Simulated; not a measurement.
This script makes vertical energies of changing the electron count of C2H4OS, SMILES O=CCS with the program, Python API.

Script `c2h4os_ip.py`:
```python
'''Vertical ionisation energy and electron affinity of C2H4OS.'''

import dft as az


def energy(molecule, charge=0, unpaired=0):
    calc = (
        molecule.calculation()
        .basis(gaussian='def2-SVPD')
        .functional('PBE')
    )
    if charge:
        calc = calc.charge(charge)
    if unpaired:
        calc = calc.spin('collinear', total=unpaired)
    report = calc.run().report
    if report['published_state_doubts']:
        print('  doubts:', report['published_state_doubts'])
    return report['free_energy_ev']

mol = (
    az.Crystal.molecule()
    .atom('O', (-1.4011, 0.2552, -0.9582))
    .atom('C', (-0.4097, 0.755, -0.5138))
    .atom('C', (0.5521, 0.001, 0.3219))
    .atom('S', (-0.0501, -1.5023, 1.0256))
    .atom('H', (-0.0991, 1.7816, -0.781))
    .atom('H', (1.4505, -0.2295, -0.2868))
    .atom('H', (0.937, 0.6478, 1.1594))
    .atom('H', (-0.8874, -1.7659, -0.023))
)

# total-energy differences at one geometry
parent = energy(mol, 0, 0)
cation = energy(mol, 1, 1)
print(f'E(N)   = {parent:.5f} eV')
print(f'E(N-1) = {cation:.5f} eV  (1 unpaired)')
print(f'vertical ionisation energy {cation - parent:.3f} eV')
anion = energy(mol, -1, 1)
print(f'E(N+1) = {anion:.5f} eV  (1 unpaired)')
print(f'vertical electron affinity {parent - anion:.3f} eV' + ('' if anion < parent else ' (unbound in this basis)'))
print(f'fundamental gap IP - EA = {cation + anion - 2 * parent:.3f} eV')
```

What does it cost to change the electron count at this fixed geometry?

At this unrelaxed geometry removing an electron costs 9.14 eV and an added one is unbound in this basis (by 0.76 eV).

The run itself:

`python c2h4os_ip.py` gives:
```text
E(N)   = -15005.40134 eV
E(N-1) = -14996.25653 eV  (1 unpaired)
vertical ionisation energy 9.145 eV
E(N+1) = -15004.63768 eV  (1 unpaired)
vertical electron affinity -0.764 eV (unbound in this basis)
fundamental gap IP - EA = 9.908 eV
```

These settings explore the input space; basis and method may be short of convergence. The geometry is a force-field or estimated start, not a minimum of this method, and the basis set is short of its limit. All parts are taken at fixed geometry, without zero-point energy. At an unrelaxed start these energies can be a whole eV from those at the minimum, and a small affinity can change sign. A negative electron affinity means that the anion is unbound here; its size hangs on the basis and tends to about zero as the basis grows, and so does its part in any gap built on it. The whole script took 35 s on 1 thread of Arm Neoverse V2, on a shared host, peak memory 0.35 GiB.
